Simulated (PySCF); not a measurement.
Species: C6H5NO2.
Structure used (PBE0-D3(BJ)/def2-TZVP), in Å, numbered top down from 1:
```xyz
14
C6H5NO2 angstrom
O      2.8206   -1.0399   -0.6128
N      2.3017   -0.0115   -0.2363
O      2.8972    1.0108    0.0262
C      0.8423   -0.0043   -0.0868
C      0.2205    1.1578    0.3353
C     -1.1571    1.1561    0.4735
C     -1.8843    0.0075    0.1918
C     -1.2394   -1.1473   -0.2301
C      0.1375   -1.1603   -0.3732
H      0.8172    2.0343    0.5462
H     -1.6643    2.0549    0.8023
H     -2.9623    0.0122    0.3021
H     -1.8102   -2.0415   -0.4485
H      0.6720   -2.0417   -0.6996
```

Probes without a nucleus sit at each ring's centroid and 1 Å off its mean plane on both sides; NICS is minus the shielding there, NICSzz its component along the normal. Level: GIAO B97-2/pcSseg-2 (PySCF, non-relativistic, gas phase) on the PBE0-D3(BJ)/def2-TZVP geometry, one conformer.

Ring bond lengths (Å): C4–C5 1.384, C5–C6 1.385, C6–C7 1.388, C7–C8 1.388, C8–C9 1.384, C9–C4 1.384.

Question: What do the NICS probes read (ppm)?

Answer: 
```json
{"ring": "C4–C5–C6–C7–C8–C9", "type": "6-membered carbocycle; formal bonds all aromatic", "NICS(0)": "-9.3", "NICS(1), two faces": "-10.2 / -10.2", "NICS(1)zz, two faces": "-28.3 / -28.3", "rms pucker (Å)": "0.00", "centre to ring atoms, mean (Å)": "1.39"}
```

Question: What do they say, and how far can they be read as aromaticity?

Answer: 
- C4–C5–C6–C7–C8–C9: mean NICS(1)zz -28.3 ppm, shielded, aromatic by this magnetic criterion (flat ring, no four-coordinate atom).

Question: How equal are the bonds by HOMA? HOMA = 1 − mean of α(R − Ropt)² over the ring bonds, with Krygowski's 1993 parameters (CC: Ropt 1.388 Å, α 257.7 Å⁻²).

Answer: 
- C4–C5–C6–C7–C8–C9: HOMA 1.00 = 1 − EN − GEO, with mean bond length 1.386 Å, EN = α(Ropt − mean)² = 0.002 and GEO = α × variance = 0.001. The geometric and the magnetic index point the same way.

Question: What is the mean of the two in-plane components of NICS at the first NICS(1) probe listed for ring C4–C5–C6–C7–C8–C9, 1 Å off the ring?

Answer: The isotropic value is a third of the trace: (3 × -10.2 − (-28.3))/2 = -1.1 ppm.

Question: List the ring angles.

Answer: 
- C4–C5–C6–C7–C8–C9: C4 122.4°, C5 118.5°, C6 120.1°, C7 120.4°, C8 120.1°, C9 118.5°; sum 720.0° against 720° for a flat convex ring.

Question: How do the values depend on the level or the medium?

Answer: 
```csv
level,"NICS(0), C4–C5–C6–C7–C8–C9","mean NICS(1)zz, C4–C5–C6–C7–C8–C9"
"B97-2/pcSseg-2, gas",-9.3,-28.3
"KT3/pcSseg-2, gas",-9.1,-27.2
"PBE0/pcSseg-2, gas",-9.2,-28.5
"wB97X-D/pcSseg-2, gas",-9.2,-28.8
"WP04/pcSseg-2, IEF-PCM chloroform",-9.4,-26.7
"wB97X-D/pcSseg-2, IEF-PCM chloroform",-9.0,-28.5
```

The geometry is the same throughout; the continuum's cavity takes Bondi-type radii × 1.2.

Wall time of the runs with 14 atoms in the input: WP04/pcSseg-2 NMR shielding, 67 s; B97-2/pcSseg-2 NMR shielding, 67 s; PBE0/pcSseg-2 NMR shielding, 82 s; wB97X-D/pcSseg-2 NMR shielding (2 runs), 81 to 90 s each; KT3/pcSseg-2 NMR shielding, 87 s. They ran on 2 threads of Intel Xeon Platinum 8259CL. This isn't a like-for-like benchmark. The hosts were shared with other jobs.
